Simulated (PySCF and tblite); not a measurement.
The numbers below are computed, except where a source is named.
C5H10O, numbered as in [CH2:1]=[CH:2][O:3][CH:4]([CH3:5])[CH3:6].

Geometries GFN2-xTB; weights from PBE0-D3(BJ)/pcSseg-1 (IEF-PCM, chloroform) energies and GFN2-xTB thermal corrections, with symmetry numbers and mirror pairs. Conformers within 3 kcal/mol (GFN2-xTB free energy) were kept, 6 at most. GIAO shieldings: PBE0/pcSseg-1 (IEF-PCM, chloroform). Shifts are against TMS (¹H), TMS (¹³C) at the same level. (PySCF 2.14, tblite 0.8.)

Torsions listed: C1–C2–O3–C4, C2–O3–C4–C5. Of a mirror pair one member is shown.

```json
{"conformer": "1", "shape": "0°, -80°", "symmetry": "C1 (pair)", "E(GFN2) kcal/mol": "0.00", "E(DFT) kcal/mol": "0.00"}
{"conformer": "2", "shape": "-170°, -160°", "symmetry": "C1 (pair)", "E(GFN2) kcal/mol": "1.15", "E(DFT) kcal/mol": "0.77"}
{"conformer": "3", "shape": "179°, 63°", "symmetry": "Cs", "E(GFN2) kcal/mol": "1.63", "E(DFT) kcal/mol": "2.21"}
```

(1) How much do the weights at 298.15 K and the averaged shift of C4 depend on how the conformers are weighted?

Results:

(1) 
```json
{"weighting": "DFT energy with thermal terms, symmetry and mirror images (full scheme)", "1 (%)": "56", "2 (%)": "43", "3 (%)": "1", "δ (ppm)": "74.3", "rms dipole (D)": "1.80"}
{"weighting": "DFT energy with symmetry and mirror images", "1 (%)": "78", "2 (%)": "21", "3 (%)": "1", "δ (ppm)": "72.7", "rms dipole (D)": "1.57"}
{"weighting": "bare DFT energy", "1 (%)": "77", "2 (%)": "21", "3 (%)": "2", "δ (ppm)": "72.7", "rms dipole (D)": "1.58"}
{"weighting": "GFN2-xTB energy with symmetry and mirror images", "1 (%)": "85", "2 (%)": "12", "3 (%)": "3", "δ (ppm)": "72.1", "rms dipole (D)": "1.49"}
{"weighting": "GFN2-xTB free energy", "1 (%)": "68", "2 (%)": "27", "3 (%)": "4", "δ (ppm)": "73.2", "rms dipole (D)": "1.68"}
{"weighting": "leading conformer alone", "1 (%)": "100", "2 (%)": "0", "3 (%)": "0", "δ (ppm)": "71.1", "rms dipole (D)": "1.30"}
{"weighting": "equal weights", "1 (%)": "33", "2 (%)": "33", "3 (%)": "33", "δ (ppm)": "74.6", "rms dipole (D)": "2.08"}
{"weighting": "full scheme, search stopped after three starts", "1 (%)": "0", "2 (%)": "100", "3 (%)": "0", "δ (ppm)": "78.4", "rms dipole (D)": "2.28"}
```

The largest departure from the full scheme, 4.1 ppm, comes with: full scheme, search stopped after three starts.

Cost: the calculation behind this (16 atoms in its input) needed 2.4 min of wall time on one thread of Arm Neoverse V1. The host was shared, so the time is rough.
